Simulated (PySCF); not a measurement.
```xyz
7

C     -0.7152    -0.1494    -0.0603
O      0.0431    -0.2742     1.1431
C      0.7115     0.1727    -0.0368
H     -1.4457     0.6537    -0.0654
H     -1.0458    -1.0862    -0.4981
H      1.4259    -0.5283    -0.4576
H      1.0261     1.2117    -0.0248
```

Charge 0, multiplicity 1.

Problem. Give the Mulliken and meta-Löwdin atomic charges from PySCF with B3LYP-D3(BJ)/def2-TZVP.

Solution. 
```tsv
atom	Mulliken (e)	meta-Löwdin (e)
C1	-0.03	-0.03
O2	-0.35	-0.40
C3	-0.03	-0.03
H4	0.10	0.11
H5	0.10	0.11
H6	0.10	0.11
H7	0.10	0.11
```
